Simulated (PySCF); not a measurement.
Donors bound to B(CH3)3. Gas-phase values, no solvent. One relaxed conformer stands for each flexible species; it need not be the lowest. Strings in code marks are SMILES.

These are B3LYP-D3(BJ)/def2-TZVP // B3LYP-D3(BJ)/def2-SVP (PySCF 2.14.0) values and carry that method's errors. All candidates: neutral, multiplicity 1. B3LYP has the VWN-RPA correlation part, as in Gaussian. Excitations are Tamm–Dancoff values on a coarser integration grid. The basis has no diffuse functions, so Rydberg states are missing or too high.

- dipole moment: 0.42 D
- T1 excitation (TDA): 5.55 eV
- HOMO–LUMO gap: 6.70 eV

### Question
Name which member has these values.
A) `COC`
B) `CB(C)C`
C) `CN(C)C`
D) `c1ccncc1`

### Answer
C, `CN(C)C`. The others give `c1ccncc1`: 2.22 D, 4.11 eV, 6.10 eV; `COC`: 1.19 D, 6.88 eV, 8.22 eV; `CB(C)C`: 0.06 D, 5.94 eV, 7.93 eV
